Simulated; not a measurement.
Job for the program: R-PBE/def2-TZVPPD on Si2H6 (SMILES [SiH3][SiH3]). Files ending in .json are basis or fitting sets from the Basis Set Exchange.

Input:
```yaml
crystal:
  periodic: [false, false, false]
  atoms:
    - {symbol: Si, position_ang: [0.90472711, -0.88339203, 3.80382471]}
    - {symbol: Si, position_ang: [-0.78203885, 0.74549045, 3.78194653]}
    - {symbol: H, position_ang: [0.31692644, -2.23260008, 3.62243521]}
    - {symbol: H, position_ang: [1.61395711, -0.84684032, 5.10654502]}
    - {symbol: H, position_ang: [1.89049451, -0.64340485, 2.72399716]}
    - {symbol: H, position_ang: [-1.62715211, 0.62024697, 2.57021659]}
    - {symbol: H, position_ang: [-0.18916473, 2.10433682, 3.80574406]}
    - {symbol: H, position_ang: [-1.65107608, 0.58536787, 4.97365151]}
basis:
  gaussian:
    orbitals: def2-TZVPPD.json
hamiltonian:
  xc: {name: PBE}
scf: {lower_state_search: off}
```

The head of its log:

```
WARN dft: RAYON_NUM_THREADS=1 ignored (pool sized by the plan → 1); use --threads N
Functional definition: PBE
these checks for a lower state are left out or cut short: stability, starts, cluster_reference, orbital_swaps, neighbouring_geometries, increment
integrals: 0.10 GiB planned
964 factors; their error is unknown
mean field: 0.76 GiB planned
mean field evaluation 1: about -15843.1491 eV, gradient 1.8e1 eV
mean field evaluation 2: about -15844.1409 eV, gradient 1.0e1 eV
```

Q: Give the final energy of this run.

A: -582.2738 hartree.
